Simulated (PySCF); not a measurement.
**Mass spectrum arithmetic for nitrosyl chloride**

Species: nitrosyl chloride, `N(Cl)=O`.

Calculated from isotope tables alone.

(1) Molar mass and exact mass?

(2) Work out the cluster of the molecular ion M+•, one line a nominal mass.

(3) What resolving power m/Δm just matches the spacing of the species with one 37Cl and with one 18O?

(4) How many rings plus π bonds does the formula give with the usual valences, and does the nitrogen rule hold?

(5) Which singly substituted isotopologues are there?

(6) What share of all molecules is the monoisotopic species?

(7) Which m/z would the protonated and sodiated molecule have?

## Answers

(1) For ClNO, with standard atomic weights, 1 × 15.999 + 1 × 14.007 + 1 × 35.450 = 65.456 g/mol. From the most abundant isotopes (16O, 14N, 35Cl), 1 × 15.994915 + 1 × 14.003074 + 1 × 34.968853 = 64.9668 u.

(2) 
```
nominal mass  m/z (centroid)  relative intensity
          65         64.9663               100.0
          66         65.9640                 0.4
          67         66.9634                32.2
          68         67.9611                 0.1
```

Lines under 0.1 % of the tallest are left out. One electron mass, 0.00055 u, is taken off.

(3) They lie 0.00720 u apart at mass 66.96, so m/Δm is about 9300.

(4) (2 × 0 + 2 + 1 − 1)/2 = 1; the structure has 0 rings and 1 π bond. The nominal mass 65 is odd, with 1 nitrogen, as the rule says.

(5) Intensity in % of the monoisotopic species:

```tsv
isotope	mass shift (u)	m/z	intensity (%)
15N	+0.99703	65.9633	0.37
17O	+1.00422	65.9705	0.04
37Cl	+1.99705	66.9633	31.96
18O	+2.00425	66.9705	0.21
```

Species under 0.02 % are left out.

(6) 0.99757 × 0.99632 × 0.7578 = 75.32 %.

(7) [M+H]+ 65.9741, [M+Na]+ 87.9561, for the monoisotopic species (arithmetic only; whether such ions form is another matter).

The PBE0-D3(BJ)/def2-SVP geometry optimisation behind this (3 atoms in its input) took 3.3 s of wall time on one thread of Arm Neoverse V1, with a peak memory of 0.26 GiB. The host was shared, so the time is rough.
